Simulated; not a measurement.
## Width of the whole s-p valence band of zinc-blende InP at several levels of theory

No measured value is used here.

```json
[
 {"level (code)": "LDA", "value (eV)": "11.53", "cell (Å³/atom)": "25.27"},
 {"level (code)": "PBE", "value (eV)": "11.49", "cell (Å³/atom)": "25.27"},
 {"level (code)": "PBE-D4", "value (eV)": "11.41", "cell (Å³/atom)": "25.56"},
 {"level (code)": "dielectric-dependent PBE hybrid", "value (eV)": "…", "cell (Å³/atom)": "25.27"},
 {"level (code)": "Hartree–Fock", "value (eV)": "16.38", "cell (Å³/atom)": "25.27"}
]
```

**Question.** What belongs in the gaps?

**Answer.** 
- dielectric-dependent PBE hybrid, value (eV): 11.99

Widths are read from band energies on the run's k points.  The dielectric-dependent PBE hybrid took an exact-exchange fraction of 0.091 (1/ε∞ as computed). Values are at the measured cell; PBE-D4 at the level's own equilibrium cell. Cutoffs and k meshes differ between the levels. The program's density-functional and Hartree–Fock values are scalar-relativistic unless marked +SOC, with PAW data made under PBE.
